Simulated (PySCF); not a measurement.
Mayer bond orders and bond lengths

Species: C4H7F.
Numbering: `[F:1][CH2:2][CH:3]1[CH2:4][CH2:5]1` (hydrogens: H6, H7 on C2; H8 on C3; H9, H10 on C4; H11, H12 on C5)

Cartesian coordinates in Å at the GFN2-xTB level; atoms count from 1:
```
atom  x, y, z in Å
F1     2.2798    0.8718    0.0001
C2     1.4104   -0.1578    0.2887
C3     0.1494   -0.0289   -0.5212
C4    -1.1085   -0.6710   -0.0189
C5    -0.9772    0.8195   -0.0101
H6     1.2050   -0.1016    1.3626
H7     1.9469   -1.0854    0.0570
H8     0.3259   -0.0346   -1.5894
H9    -1.0681   -1.1919    0.9256
H10   -1.7685   -1.1289   -0.7392
H11   -0.8452    1.3135    0.9402
H12   -1.5488    1.3947   -0.7213
```

Bond orders from the PBE0/pcSseg-1 density (PySCF). One conformer (not necessarily the lowest) at the GFN2-xTB geometry, without solvent, vibrations or thermal averaging.

(1) Where do the orders between heavy atoms depart from those drawn in the SMILES?

(2) Give the Mayer order of every bond, beside its length.

Results:

(1) The largest departure is 0.111, at F1–C2 (drawn single, 0.889).

(2) 
```json
{"bond": "F1–C2", "drawn as": "single", "length (Å)": "1.378", "Mayer order": "0.889"}
{"bond": "C2–C3", "drawn as": "single", "length (Å)": "1.504", "Mayer order": "1.036"}
{"bond": "C3–C4", "drawn as": "single", "length (Å)": "1.499", "Mayer order": "0.933"}
{"bond": "C4–C5", "drawn as": "single", "length (Å)": "1.496", "Mayer order": "0.974"}
{"bond": "C5–C3", "drawn as": "single", "length (Å)": "1.500", "Mayer order": "0.940"}
{"bond": "C2–H6", "drawn as": "single", "length (Å)": "1.095", "Mayer order": "0.947"}
{"bond": "C2–H7", "drawn as": "single", "length (Å)": "1.096", "Mayer order": "0.948"}
{"bond": "C3–H8", "drawn as": "single", "length (Å)": "1.083", "Mayer order": "0.948"}
{"bond": "C4–H9", "drawn as": "single", "length (Å)": "1.079", "Mayer order": "0.956"}
{"bond": "C4–H10", "drawn as": "single", "length (Å)": "1.079", "Mayer order": "0.956"}
{"bond": "C5–H11", "drawn as": "single", "length (Å)": "1.079", "Mayer order": "0.958"}
{"bond": "C5–H12", "drawn as": "single", "length (Å)": "1.079", "Mayer order": "0.959"}
```

Bonds between the same two heavy elements. C–C: lowest C3–C4 (0.933, 1.499 Å), highest C2–C3 (1.036, 1.504 Å); in 3 of the 6 pairs the longer bond (by over 0.003 Å) has the higher order (by 0.02 or more).

Question: Sum the orders of all bonds at each heavy atom with more than one neighbour and set the sums beside the valence in the SMILES.

Answer: C2 3.820 (drawn 4), C3 3.857 (drawn 4), C4 3.819 (drawn 4), C5 3.831 (drawn 4). Orders between atoms that aren't bonded are not in these sums.

Mayer orders depend on the basis set.

Cost: the PBE0/pcSseg-1 NMR shielding run behind this (12 atoms in its input) took 7.7 s (wall time) on one thread (processor not recorded).
